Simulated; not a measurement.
The input, for the program:

```yaml
crystal:
  periodic: [false, false, false]
  atoms:
    - {symbol: Ta, position_ang: [0.000000, 0.000000, 0.000000]}
    - {symbol: Ta, position_ang: [0.000000, 0.000000, 2.421800]}
basis:
  gaussian: {orbitals: def2-SVP, point_charges: [{charge: 1.00, position_ang: [3.175, -0.548, -0.392]}]}
magnetization: {spin_polarized: true, initial_magnetization: 8}
correlation: {method: ccsd, electrons: outside_noble_gas, diis_vectors: 12}
```

```sh
$ dft run in.yaml --threads 1 --pin off --events-out ev --progress --plain --max-ram 2393MiB
```

Log:

```
634 factors; integrals over basis functions are off by at most 8.6e-4 eV
mean field evaluation 1: about -3062.7839 eV, gradient 1.3e1 eV
mean field evaluation 2: about -3062.7915 eV, gradient 1.3e1 eV
mean field evaluation 4: about -3064.1093 eV, gradient 2.5e0 eV
mean field evaluation 8: about -3064.3531 eV, gradient 3.9e-1 eV
mean field evaluation 16: about -3064.3889 eV, gradient 1.1e-1 eV
mean field evaluation 32: about -3063.1090 eV, gradient 3.1e0 eV
mean field evaluation 64: about -3063.0702 eV, gradient 2.3e-1 eV
mean field evaluation 96: about -3064.3915 eV, gradient 9.9e-2 eV
mean field evaluation 128: about -3063.8707 eV, gradient 3.1e0 eV
mean field evaluation 160: about -3062.7863 eV, gradient 3.7e-1 eV
mean field evaluation 192: about -3063.1480 eV, gradient 1.9e-2 eV
mean field evaluation 224: about -3063.2492 eV, gradient 7.8e-1 eV
mean field evaluation 256: about -3063.2722 eV, gradient 4.5e-1 eV
mean field evaluation 288: about -3063.6105 eV, gradient 2.9e-1 eV
mean field evaluation 320: about -3063.3925 eV, gradient 1.1e-4 eV
mean field -3064.40363398 eV, -112.6147564212 hartree, gradient 3.7e-6 eV, S^2 20.060005; 13 other end points of the search recorded, 0 dependent functions left out
determinant -3064.40363398 eV, -112.6147564212 hartree, with singles and doubles -3068.77758255 eV, -112.7754960665 hartree
determinant -3063.59325046 eV, -112.5849753762 hartree, with singles and doubles -3067.76393060 eV, -112.7382450446 hartree
determinant -3063.39249792 eV, -112.5775978564 hartree, with singles and doubles -3068.31118547 eV, -112.7583562901 hartree
determinant -3063.14797508 eV, -112.5686118080 hartree, with singles and doubles -3067.43442462 eV, -112.7261359230 hartree
determinant -3064.40363398 eV, -112.6147564212 hartree, with singles and doubles -3068.80490150 eV, -112.7765000193 hartree
determinant -3063.39249792 eV, -112.5775978564 hartree, with singles and doubles -3068.31613828 eV, -112.7585383022 hartree
8 core orbitals not correlated: weight in the atoms' cores, before any rotation towards them, 0.996 or more for the frozen orbitals, at most 0.003 for the correlated occupied ones
reference -3064.40363398 eV, -112.6147564212 hartree; 9, 1 occupied and 47, 55 virtual orbitals, 634 factors
second order -3.75404322 eV of doubles, -0.00000000 eV of singles
cycle   1  -4.40126697 eV  change    5.5e-7 eV  update   6.4e-6
Total energy: -3068.80490094 eV, -112.7764999990 hartree
```

The T1 diagnostic is 0.098.

Ran on 1 thread of Arm Neoverse V2, shared host: 17 s wall, 0.21 GiB peak host memory.
